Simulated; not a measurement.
## Nudged elastic band run: BClFH3

Input:

```yaml
crystal:
  periodic: [false, false, false]
  atoms:
    - { symbol: B, position_ang: [-0.006794, 0.298748, -0.051137] }
    - { symbol: F, position_ang: [-0.009905, 0.59019, 1.24534] }
    - { symbol: H, position_ang: [1.05985, 0.248766, -0.60988] }
    - { symbol: H, position_ang: [-1.073344, 0.179235, -0.599406] }
    - { symbol: Cl, position_ang: [0.092961, -2.589751, 0.88689] }
    - { symbol: H, position_ang: [0.074531, -1.841889, 1.939794] }
basis:
  gaussian: { orbitals: def2-SVP }
hamiltonian:
  xc: b3lyp
  dispersion: d4
neb:
  order_check: false
  images: 5
  f_tol: 0.05
  max_iterations: 60
  optimiser: fire
  climbing: immediate
  final_atoms:
    - { symbol: B, position_ang: [0.01609303, -0.42303865, -0.22637541] }
    - { symbol: F, position_ang: [0.0086653, 0.12326157, 1.80939137] }
    - { symbol: H, position_ang: [1.0567257, 0.1068246, -0.49069114] }
    - { symbol: H, position_ang: [-1.05959967, 0.03755402, -0.47988839] }
    - { symbol: Cl, position_ang: [0.07562374, -2.18438249, 0.12646108] }
    - { symbol: H, position_ang: [0.03979089, -0.77492004, 2.07270348] }
  initial_path:
    images:
      - { positions_ang: [[-0.006794, 0.298748, -0.051137], [-0.009905, 0.59019, 1.24534], [1.05985, 0.248766, -0.60988], [-1.073344, 0.179235, -0.599406], [0.092961, -2.589751, 0.88689], [0.074531, -1.841889, 1.939794]] }
      - { positions_ang: [[-0.00513787, 0.20179345, -0.0310981], [-0.00663431, 0.38655877, 1.3898047], [1.04925103, 0.17275951, -0.60223876], [-1.05987565, 0.12462108, -0.59457376], [0.09346203, -2.41017853, 0.80953635], [0.06623376, -1.59025528, 1.84017056]] }
      - { positions_ang: [[-0.00348173, 0.10483889, -0.01105919], [-0.00336363, 0.18292755, 1.5342694], [1.03865206, 0.09675302, -0.59459751], [-1.04640729, 0.07000717, -0.58974152], [0.09396307, -2.23060606, 0.7321827], [0.05793652, -1.33862157, 1.74054712]] }
      - { positions_ang: [[-0.0018256, 0.00788434, 0.00897971], [-9.294e-05, -0.02070368, 1.6787341], [1.02805309, 0.02074653, -0.58695627], [-1.03293894, 0.01539325, -0.58490929], [0.0944641, -2.05103359, 0.65482906], [0.04963929, -1.08698785, 1.64092368]] }
      - { positions_ang: [[0.00414728, -0.13575666, -0.06947199], [0.00282647, 0.02728474, 1.72228653], [1.03761063, 0.04943922, -0.55486789], [-1.04182585, 0.02278017, -0.54990232], [0.08818398, -2.09548323, 0.4787064], [0.04635649, -0.98296525, 1.78485028]] }
      - { positions_ang: [[0.01012015, -0.27939765, -0.1479237], [0.00574589, 0.07527315, 1.76583895], [1.04716816, 0.07813191, -0.52277952], [-1.05071276, 0.0301671, -0.51489535], [0.08190386, -2.13993286, 0.30258374], [0.04307369, -0.87894265, 1.92877688]] }
      - { positions_ang: [[0.01609303, -0.42303865, -0.22637541], [0.0086653, 0.12326157, 1.80939137], [1.0567257, 0.1068246, -0.49069114], [-1.05959967, 0.03755402, -0.47988839], [0.07562374, -2.18438249, 0.12646108], [0.03979089, -0.77492004, 2.07270348]] }
```

Run as:

```bash
$ dft run input.yaml --threads 1 --pin off --max-ram 2048MiB --backend cpu --events-out ev --progress --plain --runs-dir out
```

Output, in part (warnings, iteration lines, the closing report on the highest movable image, with atoms numbered from 0):

```
NEB end point (image 0): max|allowed force component| = 4.830e-3 eV/Å (the criterion of neb.relax_end_points is 1.000e-2)
NEB end point (image 6): max|allowed force component| = 9.582e-3 eV/Å (the criterion of neb.relax_end_points is 1.000e-2)
NEB iter   1: max|band force component| = 5.612e0 eV/Å  barrier→ = 2.1292 eV  barrier← = 1.5303 eV  CI = image 3  Δτ_max = 0.0815 Å  (166 SCF iters)
NEB iter   2: max|band force component| = 2.314e0 eV/Å  barrier→ = 1.4428 eV  barrier← = 0.8438 eV  CI = image 3  Δτ_max = 0.1177 Å  (139 SCF iters)
NEB iter   3: max|band force component| = 3.422e0 eV/Å  barrier→ = 1.1250 eV  barrier← = 0.5260 eV  CI = image 3  Δτ_max = 0.0124 Å  (140 SCF iters)
NEB iter   4: max|band force component| = 2.141e0 eV/Å  barrier→ = 1.1032 eV  barrier← = 0.5043 eV  CI = image 3  Δτ_max = 0.0200 Å  (128 SCF iters)
NEB iter   5: max|band force component| = 1.201e0 eV/Å  barrier→ = 1.0648 eV  barrier← = 0.4658 eV  CI = image 3  Δτ_max = 0.0199 Å  (136 SCF iters)
NEB iter   6: max|band force component| = 1.077e0 eV/Å  barrier→ = 1.0188 eV  barrier← = 0.4198 eV  CI = image 3  Δτ_max = 0.0039 Å  (142 SCF iters)
NEB iter   7: max|band force component| = 8.593e-1 eV/Å  barrier→ = 1.0105 eV  barrier← = 0.4116 eV  CI = image 3  Δτ_max = 0.0070 Å  (109 SCF iters)
NEB iter   8: max|band force component| = 7.952e-1 eV/Å  barrier→ = 0.9959 eV  barrier← = 0.3970 eV  CI = image 3  Δτ_max = 0.0099 Å  (121 SCF iters)
NEB iter   9: max|band force component| = 6.908e-1 eV/Å  barrier→ = 0.9782 eV  barrier← = 0.3792 eV  CI = image 3  Δτ_max = 0.0026 Å  (128 SCF iters)
NEB iter  10: max|band force component| = 6.605e-1 eV/Å  barrier→ = 0.9745 eV  barrier← = 0.3755 eV  CI = image 3  Δτ_max = 0.0050 Å  (107 SCF iters)
NEB iter  11: max|band force component| = 6.003e-1 eV/Å  barrier→ = 0.9677 eV  barrier← = 0.3687 eV  CI = image 3  Δτ_max = 0.0073 Å  (109 SCF iters)
NEB iter  12: max|band force component| = 5.109e-1 eV/Å  barrier→ = 0.9590 eV  barrier← = 0.3600 eV  CI = image 3  Δτ_max = 0.0091 Å  (115 SCF iters)
NEB iter  13: max|band force component| = 3.957e-1 eV/Å  barrier→ = 0.9498 eV  barrier← = 0.3509 eV  CI = image 3  Δτ_max = 0.0105 Å  (124 SCF iters)
NEB iter  14: max|band force component| = 3.181e-1 eV/Å  barrier→ = 0.9415 eV  barrier← = 0.3425 eV  CI = image 3  Δτ_max = 0.0112 Å  (127 SCF iters)
NEB iter  15: max|band force component| = 2.510e-1 eV/Å  barrier→ = 0.9348 eV  barrier← = 0.3359 eV  CI = image 3  Δτ_max = 0.0123 Å  (127 SCF iters)
NEB iter  16: max|band force component| = 2.530e-1 eV/Å  barrier→ = 0.9296 eV  barrier← = 0.3307 eV  CI = image 3  Δτ_max = 0.0135 Å  (134 SCF iters)
NEB iter  17: max|band force component| = 2.447e-1 eV/Å  barrier→ = 0.9260 eV  barrier← = 0.3270 eV  CI = image 3  Δτ_max = 0.0146 Å  (134 SCF iters)
NEB iter  18: max|band force component| = 2.673e-1 eV/Å  barrier→ = 0.9236 eV  barrier← = 0.3246 eV  CI = image 3  Δτ_max = 0.0017 Å  (134 SCF iters)
NEB iter  19: max|band force component| = 2.430e-1 eV/Å  barrier→ = 0.9226 eV  barrier← = 0.3237 eV  CI = image 3  Δτ_max = 0.0033 Å  (108 SCF iters)
NEB iter  20: max|band force component| = 1.983e-1 eV/Å  barrier→ = 0.9212 eV  barrier← = 0.3223 eV  CI = image 3  Δτ_max = 0.0045 Å  (111 SCF iters)
NEB iter  21: max|band force component| = 1.393e-1 eV/Å  barrier→ = 0.9200 eV  barrier← = 0.3210 eV  CI = image 3  Δτ_max = 0.0053 Å  (113 SCF iters)
NEB iter  22: max|band force component| = 1.155e-1 eV/Å  barrier→ = 0.9194 eV  barrier← = 0.3205 eV  CI = image 3  Δτ_max = 0.0056 Å  (113 SCF iters)
NEB iter  23: max|band force component| = 1.061e-1 eV/Å  barrier→ = 0.9197 eV  barrier← = 0.3208 eV  CI = image 3  Δτ_max = 0.0008 Å  (113 SCF iters)
NEB iter  24: max|band force component| = 1.037e-1 eV/Å  barrier→ = 0.9197 eV  barrier← = 0.3207 eV  CI = image 3  Δτ_max = 0.0015 Å  (92 SCF iters)
NEB iter  25: max|band force component| = 9.904e-2 eV/Å  barrier→ = 0.9197 eV  barrier← = 0.3207 eV  CI = image 3  Δτ_max = 0.0023 Å  (97 SCF iters)
NEB iter  26: max|band force component| = 9.239e-2 eV/Å  barrier→ = 0.9197 eV  barrier← = 0.3207 eV  CI = image 3  Δτ_max = 0.0029 Å  (100 SCF iters)
NEB iter  27: max|band force component| = 8.408e-2 eV/Å  barrier→ = 0.9197 eV  barrier← = 0.3207 eV  CI = image 3  Δτ_max = 0.0035 Å  (104 SCF iters)
NEB iter  28: max|band force component| = 7.474e-2 eV/Å  barrier→ = 0.9197 eV  barrier← = 0.3207 eV  CI = image 3  Δτ_max = 0.0040 Å  (107 SCF iters)
NEB iter  29: max|band force component| = 7.191e-2 eV/Å  barrier→ = 0.9197 eV  barrier← = 0.3207 eV  CI = image 3  Δτ_max = 0.0049 Å  (108 SCF iters)
NEB iter  30: max|band force component| = 6.707e-2 eV/Å  barrier→ = 0.9196 eV  barrier← = 0.3206 eV  CI = image 3  Δτ_max = 0.0058 Å  (107 SCF iters)
NEB iter  31: max|band force component| = 5.949e-2 eV/Å  barrier→ = 0.9195 eV  barrier← = 0.3206 eV  CI = image 3  Δτ_max = 0.0006 Å  (108 SCF iters)
NEB iter  32: max|band force component| = 5.797e-2 eV/Å  barrier→ = 0.9195 eV  barrier← = 0.3206 eV  CI = image 3  Δτ_max = 0.0011 Å  (90 SCF iters)
NEB iter  33: max|band force component| = 5.483e-2 eV/Å  barrier→ = 0.9195 eV  barrier← = 0.3206 eV  CI = image 3  Δτ_max = 0.0016 Å  (92 SCF iters)
NEB iter  34: max|band force component| = 4.995e-2 eV/Å  barrier→ = 0.9195 eV  barrier← = 0.3206 eV  CI = image 3  Δτ_max = 0.0000 Å  (217 SCF iters)
Total energy: -15958.87618849 eV, -586.4778826123 hartree
Atom 0 at     0.010444    -0.191697     0.025474 Å, force     0.001633     0.016083    -0.004211 eV/Å
Atom 1 at     0.005617     0.139987     1.534674 Å, force     0.002968     0.002034     0.000501 eV/Å
Atom 2 at     1.061157     0.099275    -0.468841 Å, force     0.000183     0.002019    -0.001271 eV/Å
Atom 3 at    -1.058807     0.037340    -0.461953 Å, force     0.000818    -0.006624     0.001381 eV/Å
Atom 4 at     0.074197    -2.164937     0.555691 Å, force    -0.002375    -0.003394     0.008658 eV/Å
Atom 5 at     0.044691    -1.034668     1.626556 Å, force    -0.003227    -0.010119    -0.005058 eV/Å
Dipole moment:     0.002659    -0.057066     0.166256 e Å
```

It converged. Another band between the same ends (5 images) ends at a top of the same energy, where a vibrational analysis finds 1 clearly imaginary mode. The orbitals stay closed-shell, which can raise the energy where a bond breaks towards radicals; this wasn't checked here.

Final band (atoms are numbered from 1 in the order of the input):

```json
{"image": "0", "path coordinate (Å)": "0.00", "energy (kJ/mol)": "0.0", "B1–F2 (Å)": "1.33", "Cl5–H6 (Å)": "1.29", "B1–Cl5 (Å)": "3.04"}
{"image": "1", "path coordinate (Å)": "0.45", "energy (kJ/mol)": "5.1", "B1–F2 (Å)": "1.34", "Cl5–H6 (Å)": "1.29", "B1–Cl5 (Å)": "2.75"}
{"image": "2", "path coordinate (Å)": "0.90", "energy (kJ/mol)": "36.4", "B1–F2 (Å)": "1.39", "Cl5–H6 (Å)": "1.33", "B1–Cl5 (Å)": "2.37"}
{"image": "3", "path coordinate (Å)": "1.35", "energy (kJ/mol)": "88.7", "B1–F2 (Å)": "1.55", "Cl5–H6 (Å)": "1.56", "B1–Cl5 (Å)": "2.04"}
{"image": "4", "path coordinate (Å)": "1.62", "energy (kJ/mol)": "72.4", "B1–F2 (Å)": "1.70", "Cl5–H6 (Å)": "1.83", "B1–Cl5 (Å)": "1.92"}
{"image": "5", "path coordinate (Å)": "1.90", "energy (kJ/mol)": "60.2", "B1–F2 (Å)": "1.89", "Cl5–H6 (Å)": "2.13", "B1–Cl5 (Å)": "1.84"}
{"image": "6", "path coordinate (Å)": "2.17", "energy (kJ/mol)": "57.8", "B1–F2 (Å)": "2.11", "Cl5–H6 (Å)": "2.40", "B1–Cl5 (Å)": "1.80"}
```

Time of the run: 3.4 min on 1 thread of Arm Neoverse V2, on a shared host, peak memory 0.11 GiB.
